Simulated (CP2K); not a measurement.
# C2H3F3 (1,1,2-trifluoroethane) at SVWN5/def2-SVP, part 2 of 2

CP2K 2026.2.

**3. The triplet**

Contents of job.inp:

```
&GLOBAL
   PROJECT_NAME job
   RUN_TYPE ENERGY
   PRINT_LEVEL MEDIUM
&END GLOBAL
&FORCE_EVAL
   METHOD QS
   &DFT
      BASIS_SET_FILE_NAME ./def2_svp.basis
      POTENTIAL_FILE_NAME POTENTIAL
      MULTIPLICITY 3
      UKS T
      ! Quickstep
      &QS
         METHOD GAPW
         EPS_DEFAULT 1.0E-10
      &END QS
      ! real-space grids
      &MGRID
         CUTOFF 280
         REL_CUTOFF 50
         NGRIDS 4
      &END MGRID
      &POISSON
         PERIODIC NONE
         POISSON_SOLVER MULTIPOLE
      &END POISSON
      ! self-consistent field
      &SCF
         SCF_GUESS ATOMIC
         EPS_SCF 1.0E-06
         MAX_SCF 40
         &OT
            MINIMIZER CG
            PRECONDITIONER FULL_SINGLE_INVERSE
         &END OT
         &OUTER_SCF
            EPS_SCF 1.0E-06
            MAX_SCF 10
         &END OUTER_SCF
      &END SCF
      &XC
         &XC_FUNCTIONAL
            &LDA_X
            &END LDA_X
            &LDA_C_VWN
            &END LDA_C_VWN
         &END XC_FUNCTIONAL
      &END XC
      ! extra output
      &PRINT
         &MOMENTS
            PERIODIC F
            REFERENCE COM
            MAX_MOMENT 1
         &END MOMENTS
         &MO_CUBES
            NLUMO 1
            NHOMO -1
            WRITE_CUBE F
         &END MO_CUBES
         &LOWDIN ON
         &END LOWDIN
         &HIRSHFELD OFF
         &END HIRSHFELD
      &END PRINT
   &END DFT
   &SUBSYS
      ! box in angstrom
      &CELL
         ABC 9.2 9.5 9.7
         PERIODIC NONE
      &END CELL
      &COORD
         F     -1.142800    -0.681000     1.163100
         C     -0.188200     0.195100     0.711800
         C      0.172900    -0.152400    -0.711300
         F      0.824200    -1.335800    -0.756500
         F      1.011700     0.803600    -1.182200
         H      0.701700     0.118900     1.342500
         H     -0.588500     1.211500     0.747300
         H     -0.698800    -0.217000    -1.370500
      &END COORD
      &TOPOLOGY
         &CENTER_COORDINATES
         &END CENTER_COORDINATES
      &END TOPOLOGY
      &KIND F
         BASIS_SET def2-SVP
         POTENTIAL ALL
         LEBEDEV_GRID 194
         RADIAL_GRID 100
      &END KIND
      &KIND C
         BASIS_SET def2-SVP
         POTENTIAL ALL
         LEBEDEV_GRID 194
         RADIAL_GRID 100
      &END KIND
      &KIND H
         BASIS_SET def2-SVP
         POTENTIAL ALL
         LEBEDEV_GRID 194
         RADIAL_GRID 100
      &END KIND
   &END SUBSYS
&END FORCE_EVAL
```

Launch:

```sh
$ OMP_NUM_THREADS=1 cp2k.psmp -i job.inp > job.out 2>&1
```

What it wrote:

```text
CP2K| version string:                                       CP2K version 2026.2
 CP2K| Input file name                                                   job.inp

 GLOBAL| Basis set file name                                    ./def2_svp.basis
 GLOBAL| Potential file name                                           POTENTIAL
 GLOBAL| Coordinate file name                                      __STD_INPUT__
 GLOBAL| Method name                                                        CP2K
 GLOBAL| Project name                                                        job
 GLOBAL| Run type                                                         ENERGY
 GLOBAL| FFT library                                                       FFTW3
 GLOBAL| Diagonalization library                                       ScaLAPACK
 GLOBAL| Global print level                                               MEDIUM
 GLOBAL| Total number of message passing processes                             1
 GLOBAL| Number of threads for this process                                    1
 GLOBAL| CPU model name                                                  UNKNOWN

 CELL| Volume [angstrom^3]:                                           847.780000
 CELL| Vector a [angstrom]:       9.200     0.000     0.000   |a| =     9.200000
 CELL| Vector b [angstrom]:       0.000     9.500     0.000   |b| =     9.500000
 CELL| Vector c [angstrom]:       0.000     0.000     9.700   |c| =     9.700000
 CELL| Angle (b,c), alpha [degree]:                                    90.000000
 CELL| Angle (a,c), beta  [degree]:                                    90.000000
 CELL| Angle (a,b), gamma [degree]:                                    90.000000
 CELL| Numerically orthorhombic:                                             YES
 CELL| Periodicity                                                          NONE

 GENERATE|  Preliminary Number of Bonds generated:                             0
 GENERATE|  Achieved consistency in connectivity generation.

 PW_GRID| Information for grid number                                          1
 PW_GRID| Cutoff [a.u.]                                                     33.8
 PW_GRID| spherical cutoff:                                                   NO
 PW_GRID|   Bounds   1              0      49                Points:          50
 PW_GRID|   Bounds   2              0      49                Points:          50
 PW_GRID|   Bounds   3              0      49                Points:          50
 PW_GRID| Volume element (a.u.^3)  0.4577E-01     Volume (a.u.^3)      5721.1031
 PW_GRID| Grid span                                                    HALFSPACE

 DFT| Spin unrestricted (spin-polarized) Kohn-Sham calculation               UKS
 DFT| Multiplicity                                                             3
 DFT| Number of spin states                                                    2
 DFT| Charge                                                                   0
 DFT| Self-interaction correction (SIC)                                       NO
 DFT| Cutoffs: density                                              1.000000E-10
 DFT|          gradient                                             1.000000E-10
 DFT|          tau                                                  1.000000E-10
 DFT|          cutoff_smoothing_range                               0.000000E+00
 DFT| XC density smoothing                                                  NONE
 DFT| XC derivatives                                                          PW

 FUNCTIONAL| LDA_X:
 FUNCTIONAL| {scale=1.000, spin-polarized}
 FUNCTIONAL| LDA_C_VWN:
 FUNCTIONAL| {scale=1.000, spin-polarized}

 QS| Method:                                                                GAPW
 QS| Density plane wave grid type                        NON-SPHERICAL FULLSPACE
 QS| Number of grid levels:                                                    4
 QS| Density cutoff [a.u.]:                                                140.0
 QS| Multi grid cutoff [a.u.]: 1) grid level                               140.0
 QS|                           2) grid level                                46.7
 QS|                           3) grid level                                15.6
 QS|                           4) grid level                                 5.2
 QS| Grid level progression factor:                                          3.0
 QS| Relative density cutoff [a.u.]:                                        25.0
 QS| Interaction thresholds: eps_pgf_orb:                                1.0E-05
 QS|                         eps_filter_matrix:                          0.0E+00
 QS|                         eps_core_charge:                            1.0E-12
 QS|                         eps_rho_gspace:                             1.0E-10
 QS|                         eps_rho_rspace:                             1.0E-10
 QS|                         eps_gvg_rspace:                             1.0E-05
 QS|                         eps_ppl:                                    1.0E-02
 QS|                         eps_ppnl:                                   1.0E-07
 QS| GAPW|      One center basis from orbital basis primitives
 QS| GAPW|                   eps_fit:                                    1.0E-04
 QS| GAPW|                   eps_iso:                                    1.0E-12
 QS| GAPW|                   eps_svd:                                    1.0E-08
 QS| GAPW|                   eps_cpc:                                    1.0E-10
 QS| GAPW|   atom-r-grid: quadrature:                                     GC_LOG
 QS| GAPW|      atom-s-grid:  max l :                                          4
[... 227 lines left out ...]
  Decoupling Energy:                                               0.0012089755
[... 27 lines left out ...]
  Decoupling Energy:                                               0.0000189300
[... 27 lines left out ...]
  Decoupling Energy:                                               0.0001450288
[... 27 lines left out ...]
  Decoupling Energy:                                               0.0001409103
[... 27 lines left out ...]
  Decoupling Energy:                                               0.0001205097
[... 38 lines left out ...]
  Hartree energy:                                              84.45855091037863
[... 39 lines left out ...]
  Decoupling Energy:                                               0.0001033024
[... 27 lines left out ...]
  Decoupling Energy:                                               0.0000920594
[... 27 lines left out ...]
  Decoupling Energy:                                               0.0001024774
[... 27 lines left out ...]
  Decoupling Energy:                                               0.0000977309
[... 27 lines left out ...]
  Decoupling Energy:                                               0.0000842204
[... 39 lines left out ...]
  Core Hamiltonian energy:                                    -26.90479350863193
[... 38 lines left out ...]
  Decoupling Energy:                                               0.0000877958
[... 27 lines left out ...]
  Decoupling Energy:                                               0.0001050506
[... 27 lines left out ...]
  Decoupling Energy:                                               0.0001018015
[... 27 lines left out ...]
  Decoupling Energy:                                               0.0001031866
[... 27 lines left out ...]
  Decoupling Energy:                                               0.0000991512
[... 27 lines left out ...]
  Decoupling Energy:                                               0.0000977327
[... 50 lines left out ...]
  Decoupling Energy:                                               0.0000978858
[... 27 lines left out ...]
  Decoupling Energy:                                               0.0000977292
[... 27 lines left out ...]
  Decoupling Energy:                                               0.0000973469
[... 27 lines left out ...]
  Decoupling Energy:                                               0.0000963254
[... 27 lines left out ...]
  Decoupling Energy:                                               0.0000958187
[... 27 lines left out ...]
  Decoupling Energy:                                               0.0000958446
[... 50 lines left out ...]
  Decoupling Energy:                                               0.0000958731
[... 27 lines left out ...]
  Decoupling Energy:                                               0.0000959515
[... 27 lines left out ...]
  Decoupling Energy:                                               0.0000959709
[... 27 lines left out ...]
  Decoupling Energy:                                               0.0000959906
[... 27 lines left out ...]
  Decoupling Energy:                                               0.0000959601
[... 27 lines left out ...]
  Decoupling Energy:                                               0.0000959009
[... 50 lines left out ...]
  Decoupling Energy:                                               0.0000959028
[... 27 lines left out ...]
  Decoupling Energy:                                               0.0000959044
[... 27 lines left out ...]
  Decoupling Energy:                                               0.0000959011
[... 27 lines left out ...]
  Decoupling Energy:                                               0.0000958914
[... 27 lines left out ...]
  Decoupling Energy:                                               0.0000958734
[... 27 lines left out ...]
  Decoupling Energy:                                               0.0000958707
[... 50 lines left out ...]
  Decoupling Energy:                                               0.0000958709
[... 27 lines left out ...]
  Decoupling Energy:                                               0.0000958718
[... 27 lines left out ...]
  Decoupling Energy:                                               0.0000958729
[... 27 lines left out ...]
  Decoupling Energy:                                               0.0000958720
[... 27 lines left out ...]
  Decoupling Energy:                                               0.0000958709
[... 2 lines left out ...]
  *** SCF run converged in    31 steps ***

  Electronic density on regular grids:        -29.2036654119       12.7963345881
  Core density on regular grids:               42.0000000000        0.0000000000
  Hard and soft densities (Lebedev):          -57.3099764969      -44.5135598489
  Total Rho_soft + Rho1_hard - Rho1_soft      -42.0000820599
  Total charge density (r-space):              -0.0000820599
  Total Rho_soft + Rho0_soft (g-space):        -0.0000821600

  Overlap energy of the core charge distribution:               0.00000251426379
  Self energy of the core charge distribution:               -376.14708416910514
  Core Hamiltonian energy:                                    -26.91250810746607
  Hartree energy:                                              84.51031613491824
  Exchange-correlation energy:                                -14.94232370058399

  GAPW| Exc from hard and soft atomic rho1:                   -25.66466108150406
  GAPW| local Eh = 1 center integrals:                        -15.17330002629807

  Total energy:                                              -374.32955843577531

  outer SCF iter =    7 RMS gradient =   0.99E-06 energy =       -374.3295584358
  outer SCF loop converged in   7 iterations or  535 steps

  Integrated spin density:                                          1.9999854726
  Integrated absolute spin density:                                 2.0054307338
  Ideal and single determinant S**2 :                    2.000000       2.000835

 !-----------------------------------------------------------------------------!
                     Mulliken Population Analysis

 #  Atom  Element  Kind  Atomic population (alpha,beta) Net charge  Spin moment
       1     F        1         4.685777     4.385295    -0.071072     0.300481
       2     C        2         3.322226     2.736381    -0.058607     0.585846
       3     C        2         3.200977     2.704588     0.094434     0.496389
[... 4 lines of this table left out ...]
       8     H        3         0.542115     0.390672     0.067213     0.151442
 # Total charge and spin       22.000000    20.000000     0.000000     2.000000

 !-----------------------------------------------------------------------------!

 LOWDIN POPULATION ANALYSIS

 #  Atom  Element  Kind  Atomic population (alpha,beta) Net charge  Spin moment
       1     F        1         4.704362     4.321381    -0.025744     0.382981
       2     C        2         3.295605     2.788930    -0.084536     0.506675
       3     C        2         3.207773     2.765069     0.027159     0.442704
[... 4 lines of this table left out ...]
       8     H        3         0.547912     0.420901     0.031188     0.127011
 # Total charge and spin       22.000000    20.000000     0.000000     2.000000

 ELECTRIC/MAGNETIC MOMENTS
  Reference Point [Bohr]              9.09529727      8.61213746      8.87673187
  Charges
    Electronic=    -42.00000000    Core=    42.00000000    Total=     0.00000000
  Dipoles are based on the traditional operator.
  Dipole moment [Debye]
    X= -0.1689747E+00 Y=  0.6373475E+00 Z= -0.2900858E+00  Total=      0.7203569

  Eigenvalues of the occupied subspace spin            1
 ---------------------------------------------
     -24.14153948    -24.12799473    -24.11017162     -9.95660258
      -9.87177312     -1.16224536     -1.10279015     -1.09745439
      -0.71421656     -0.60628732     -0.53704217     -0.52959997
      -0.51129313     -0.46661908     -0.44817045     -0.40438766
      -0.40160355     -0.37243290     -0.36627483     -0.31882381
      -0.31645007      0.00669717
 Fermi Energy [eV] :    0.182239

  Eigenvalues of the occupied subspace spin            2
 ---------------------------------------------
     -24.13572708    -24.11780885    -24.09576045     -9.94824111
      -9.86347288     -1.14889595     -1.08494935     -1.07619847
      -0.68616784     -0.59050629     -0.52213771     -0.51306234
      -0.48876146     -0.44579213     -0.43359277     -0.38609301
      -0.38252068     -0.36212925     -0.34380572     -0.30219426
 Fermi Energy [eV] :   -8.223124

  Using OT eigensolver for additional unoccupied orbitals spin            1
  Lowest Eigenvalues of the unoccupied subspace spin            1
 -----------------------------------------------------
 OT| Eigensolver reached convergence in 55 iterations
       0.03679866

  Using OT eigensolver for additional unoccupied orbitals spin            2
  Lowest Eigenvalues of the unoccupied subspace spin            2
 -----------------------------------------------------
 OT| Eigensolver reached convergence in 49 iterations
      -0.28805921

 HOMO - LUMO gap [eV] :    0.819103
 HOMO - LUMO gap [eV] :    0.384634

 ENERGY| Total FORCE_EVAL ( QS ) energy [hartree]           -374.329558435775311

 MEMORY| Estimated peak process memory [MiB]                                 505

 -------------------------------------------------------------------------------
 ----                             MULTIGRID INFO                            ----
 -------------------------------------------------------------------------------
 count for grid        1:           3216          cutoff [a.u.]          140.00
 count for grid        2:            924          cutoff [a.u.]           46.67
 count for grid        3:            266          cutoff [a.u.]           15.56
 count for grid        4:             12          cutoff [a.u.]            5.19
 total gridlevel count  :           4418

 -------------------------------------------------------------------------------
 -                                                                             -
 -                                T I M I N G                                  -
 -                                                                             -
 -------------------------------------------------------------------------------
 SUBROUTINE                       CALLS  ASD         SELF TIME        TOTAL TIME
                                MAXIMUM       AVERAGE  MAXIMUM  AVERAGE  MAXIMUM
 CP2K                                 1  1.0    0.012    0.012  369.122  369.122
 qs_energies                          1  2.0    0.000    0.000  368.829  368.829
 scf_env_do_scf                       1  3.0    0.001    0.001  368.114  368.114
 scf_env_do_scf_inner_loop          535  4.0    0.048    0.048  363.424  363.424
 qs_ks_update_qs_env                542  5.0    0.004    0.004  272.845  272.845
 rebuild_ks_matrix                  535  6.0    0.001    0.001  272.799  272.799
 qs_ks_build_kohn_sham_matrix       535  7.0    0.079    0.079  272.797  272.797
 xc_functional_eval               18190 10.1    0.077    0.077  160.752  160.752
 libxc_lsd_eval                   18190 11.1  160.620  160.620  160.675  160.675
 qs_vxc_create                      535  8.0    0.009    0.009  113.635  113.635
 xc_rho_set_and_dset_create         535 10.0    0.034    0.034  111.846  111.846
 fft_wrap_pw1pw2                   8334  8.9    0.113    0.113  110.558  110.558
 fft_wrap_pw1pw2_140               3492  9.8    0.647    0.647  101.665  101.665
 qs_rho_update_rho_low              536  5.0    0.008    0.008   90.250   90.250
 calculate_rho_elec                1072  6.0    3.102    3.102   89.584   89.584
 -------------------------------------------------------------------------------

 -------------------------------------------------------------------------------
```

Run time: 6.2 min. Hardware: 1 thread of Arm Neoverse V1, shared host; peak memory 0.49 GiB.

**4. What came out**

What follows sums up all 2 parts.

At SVWN5/def2-SVP:

| quantity | value |
| --- | --- |
| singlet: total energy | -374.63063 Eh |
| singlet: dipole moment | 1.35 D |
| singlet: HOMO energy | -7.74 eV |
| singlet: LUMO energy | 0.59 eV |
| singlet: HOMO–LUMO gap | 8.34 eV |
| triplet: total energy | -374.32956 Eh |
| triplet: dipole moment | 0.72 D |
| triplet: HOMO energy (highest over α and β) | 0.18 eV |
| triplet: ⟨S²⟩ | 2.001 |
| vertical energy of the triplet above the singlet | 8.192 eV |

**Reading.** At this shape the triplet lies 8.19 eV (189 kcal/mol) above the singlet.
